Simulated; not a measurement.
Interaction energy ladder

The pair of HCl (SMILES Cl, atoms 1–2) and C3H6 (SMILES C1CC1, atoms 3–11), both closed shells, in one local arrangement (a lower one may exist), relaxed at PBE0-D4/def2-TZVP:

```csv
atom,x (Å),y (Å),z (Å)
Cl1,-0.0764,-1.1644,-3.0917
H2,-0.0465,-0.7101,-1.8844
C3,-0.0792,-0.6456,0.4151
C4,0.0335,0.5104,1.3551
C5,0.0865,0.7578,-0.1175
H6,0.7630,-1.3227,0.3416
H7,-1.0470,-1.1207,0.3104
H8,0.9520,0.6156,1.9181
H9,-0.8576,0.8175,1.8872
H10,-0.7692,1.2319,-0.5825
H11,1.0408,1.0302,-0.5514
```

Program: an electronic-structure code. Basis: def2-TZVPPD, with def2-QZVPPD for the basis limit. Cores are frozen in the correlated methods. B3LYP uses VWN-RPA correlation. Extrapolation: Hartree–Fock as exp(−7.88 √X), correlation as X^−2.97. Interaction energies count from these two fragments, frozen as in the pair, with the counterpoise correction; negative means bound.

What is the interaction energy by CCSD(T) at an estimated basis limit (MP2 extrapolated from triple and quadruple zeta, plus CCSD(T) − MP2 in triple zeta)? (An estimate is asked for; the value comes from the calculation.)

Computed: -3.27 kcal/mol. Hartree–Fock alone gives 0.09 kcal/mol at the basis limit, so without correlation the pair would not bind at this distance. It counts from the two fragments frozen as in the pair.

The same quantity by other methods in triple zeta, and each one's difference from that estimate:
| method | E_int (kcal/mol) | difference |
| --- | --- | --- |
| PBE-D4 | -3.79 | -0.52 |
| revPBE-D4 | -3.30 | -0.03 |
| BLYP-D4 | -2.99 | 0.28 |
| r2SCAN-D4 | -3.84 | -0.57 |
| B97M-V | -3.23 | 0.04 |
| PBE0-D4 | -3.61 | -0.35 |
| B3LYP-D4 | -3.11 | 0.16 |
| HSE06-D4 | -3.59 | -0.33 |
| wB97X-V | -3.10 | 0.16 |
| wB97M-V | -3.15 | 0.12 |
| B2PLYP | -2.23 | 1.03 |
| HF | 0.07 | 3.34 |
| MP2 | -3.47 | -0.20 |
| CCSD | -2.32 | 0.94 |
| CCSD(T) | -2.85 | 0.42 |
Differences are method less estimate.

Basis-set superposition shift (counterpoise-corrected less uncorrected): CCSD(T) 0.71; MP2 0.69; HF 0.07; PBE0-D4 0.11; wB97M-V 0.09 kcal/mol.

The T1 diagnostic stays at or below 0.008.

For scale, one of the runs: CCSD(T)/def2-TZVPPD, 281 basis functions, launched by `dft run in.yaml --threads 4 --pin off --events-out ev --progress --plain --max-ram 9574MiB`. The run took 3.2 min on 4 CPU threads of an Arm Neoverse V1 (shared host), with 8.1 GiB of host memory at its peak.
